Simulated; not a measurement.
Input file:

```yaml
crystal:
  periodic: [false, false, false]
  atoms:
    - {symbol: Ga, position_ang: [0.000000, 0.000000, -0.081642]}
    - {symbol: H, position_ang: [0.000000, 2.107652, 2.823747]}
    - {symbol: H, position_ang: [0.000000, -2.107652, 2.823747]}
basis:
  gaussian: {orbitals: 6-31G}
total_charge: 1
magnetization: {spin_polarized: true, initial_magnetization: 2}
correlation: {method: ccsd_t, electrons: all}
output: {forces: true}
```

```sh
$ dft run in.yaml --threads 1 --pin off --events-out ev --progress --plain --max-ram 2393MiB
```

Output:

```
319 factors; integrals over basis functions are off by at most 4.3e-4 eV
mean field evaluation 1: about -52346.0910 eV, gradient 4.8e0 eV
mean field evaluation 2: about -52346.0922 eV, gradient 4.8e0 eV
mean field evaluation 4: about -52346.4156 eV, gradient 9.4e-1 eV
mean field evaluation 8: about -52346.4206 eV, gradient 4.5e-4 eV
mean field evaluation 16: about -52346.4206 eV, gradient 4.5e-6 eV
mean field -52346.42063710 eV, -1923.6954767352 hartree, gradient 4.5e-6 eV, S^2 2.000283; 0 other end points of the search recorded, 0 dependent functions left out
reference -52346.42063710 eV, -1923.6954767352 hartree; 17, 15 occupied and 16, 18 virtual orbitals, 319 factors
second order -6.49612184 eV of doubles, -0.00000000 eV of singles
cycle   1  -5.88319626 eV  change    6.1e-1 eV  update   6.6e-2
cycle   2  -6.19765081 eV  change   -3.1e-1 eV  update   2.4e-2
cycle   3  -6.18935756 eV  change    8.3e-3 eV  update   7.8e-3
cycle   4  -6.18524286 eV  change    4.1e-3 eV  update   8.0e-4
cycle   5  -6.18601219 eV  change   -7.7e-4 eV  update   4.2e-4
cycle   6  -6.18596841 eV  change    4.4e-5 eV  update   2.1e-4
cycle   7  -6.18594506 eV  change    2.3e-5 eV  update   1.0e-4
cycle   8  -6.18596985 eV  change   -2.5e-5 eV  update   7.0e-5
cycle   9  -6.18596781 eV  change    2.0e-6 eV  update   2.4e-5
cycle  10  -6.18596226 eV  change    5.5e-6 eV  update   3.4e-6
cycle  11  -6.18596481 eV  change   -2.6e-6 eV  update   1.0e-6
perturbative correction -0.09426855 eV, -0.0034643053 hartree
the calculation of the forces begins
Total energy: -52352.70087047 eV, -1923.9262710544 hartree
Atom 0 at     0.000000     0.000000    -0.081642 Å, force    -0.000000    -0.000000     0.003963 eV/Å
Atom 1 at     0.000000     2.107652     2.823747 Å, force     0.000000     0.000273    -0.001982 eV/Å
Atom 2 at     0.000000    -2.107652     2.823747 Å, force     0.000000    -0.000273    -0.001982 eV/Å
Dipole moment:    -0.000000     0.000000    -0.130379 e Å
```

Forces (eV/Å):
```
Ga   0.000  0.000  0.004
H    0.000  0.000 -0.002
H    0.000  0.000 -0.002
```

Ran on 1 thread of Arm Neoverse V2, shared host: 4.7 s wall, 0.22 GiB peak host memory.
